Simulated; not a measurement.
Born–Oppenheimer molecular dynamics of C3H3N2 + H2O (11 atoms, charge -1, multiplicity 1). It starts from a relaxed structure.

Method: RHF/STO-3G.

```yaml
ensemble: NVT, Langevin thermostat
time_step: 0.5 fs
steps_asked: 250
set_temperature: 1000 K
friction: 0.001 /fs
seed: 286711
```

First frame:

```xyz
11
Properties=species:S:1:pos:R:3
O 0.137 0.563 -2.956
H -0.829 0.661 -3.160
C -1.108 -0.368 0.547
C -0.098 0.003 -0.308
N 0.976 0.070 0.608
C 0.549 -0.253 1.899
N -0.730 -0.530 1.906
H -2.140 -0.545 0.291
H 0.084 0.342 -1.956
H 1.940 0.318 0.381
H 1.218 -0.262 2.749
```

Question: How far do the bonds stretch over the last three quarters of this one trajectory? (Pairs bonded in most of those frames.)

Answer: 
```json
{"bond": "O1–H2", "mean (Å)": "0.993", "spread (Å)": "0.012", "shortest": "0.97", "longest": "1.02"}
{"bond": "O1–H9", "mean (Å)": "1.020", "spread (Å)": "0.019", "shortest": "0.98", "longest": "1.06"}
{"bond": "C3–C4", "mean (Å)": "1.378", "spread (Å)": "0.035", "shortest": "1.30", "longest": "1.46"}
{"bond": "C3–N7", "mean (Å)": "1.431", "spread (Å)": "0.047", "shortest": "1.34", "longest": "1.51"}
{"bond": "C3–H8", "mean (Å)": "1.082", "spread (Å)": "0.040", "shortest": "1.02", "longest": "1.14"}
{"bond": "C4–N5", "mean (Å)": "1.425", "spread (Å)": "0.037", "shortest": "1.35", "longest": "1.50"}
{"bond": "N5–C6", "mean (Å)": "1.402", "spread (Å)": "0.024", "shortest": "1.35", "longest": "1.45"}
{"bond": "N5–H10", "mean (Å)": "1.023", "spread (Å)": "0.009", "shortest": "1.00", "longest": "1.04"}
{"bond": "C6–N7", "mean (Å)": "1.314", "spread (Å)": "0.037", "shortest": "1.25", "longest": "1.38"}
{"bond": "C6–H11", "mean (Å)": "1.087", "spread (Å)": "0.046", "shortest": "1.01", "longest": "1.17"}
```

Mean temperature of the second half: 684 K. The mean temperature of the second half is 32 % below the set value. A run of 0.12 ps of so small a system gives no equilibrium averages. Limits of this set-up: minimal basis, an anion without diffuse functions, the dipole of an ion depends on the origin.

Time of the run: 2.8 min on 1 CPU thread of a shared host.
